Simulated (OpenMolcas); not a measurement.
**LiF (SMILES [Li][F]) at HF/STO-3G**

We compute the energy of LiF. 

The results are computed with OpenMolcas 26.06.

**1. Starting point**

LiF has 2 atoms, charge 0, and is taken as a singlet. SMILES: `[Li][F]`. The Li1–F2 distance was set to 3.042 Å, away from the relaxed value.

**2. A single-point energy at HF/STO-3G**

Contents of step1.inp:

```
* FLi Hartree-Fock
>>> EXPORT MOLCAS_PRINT=2

&GATEWAY
  BASLIB=$CurrDir
  COORD
  2
  angstrom
  Li      -1.943884       0.638861      -1.009188
  F        0.647950      -0.212950       0.336390
  BASIS=STO-3G
  GROUP=NoSym

&SEWARD

&SCF
  PRORBITALS=1 1
```

The basis set STO-3G is read from a file made from the Basis Set Exchange's data (not shown).

Launch:

```console
$ export MOLCAS_MEM=1860
$ pymolcas step1.inp > step1.log
```

Log:

```text
--- Start Module: gateway ---
[...]
--- Stop Module: gateway /rc=_RC_ALL_IS_WELL_ ---
--- Start Module: seward ---
[...]
      Basis functions           10
--- Stop Module: seward /rc=_RC_ALL_IS_WELL_ ---
--- Start Module: scf ---
[...]
       Convergence after  14 Iterations
[...]
::    Total SCF energy                               -105.1588594339
[...]
      Total spin, S                                     0.0000000000
[...]
      Total electronic charge=   12.000000
      Total            charge=   -0.000000
[...]
      Dipole Moment (debye):
      Origin of the operator (angstrom)=   -0.0511    0.0168   -0.0265
                   X= -4.7938E+00               Y=  1.5755E+00               Z= -2.4887E+00           Total=  5.6264E+00
      Quadrupole Moment (debye*angstrom):
[...]
--- Stop Module: scf /rc=_RC_ALL_IS_WELL_ ---
[...]
```

Run time: 1.6 s. Hardware: 1 thread of Arm Neoverse V1, shared host; peak memory 0.37 GiB.

**3. Summary of results**

Level: HF/STO-3G.

| quantity | value |
| --- | --- |
| total energy | -105.15886 Eh |
| dipole moment | 5.63 D |
| HOMO energy | -4.68 eV |
| LUMO energy | 1.35 eV |
| HOMO–LUMO gap | 6.02 eV |
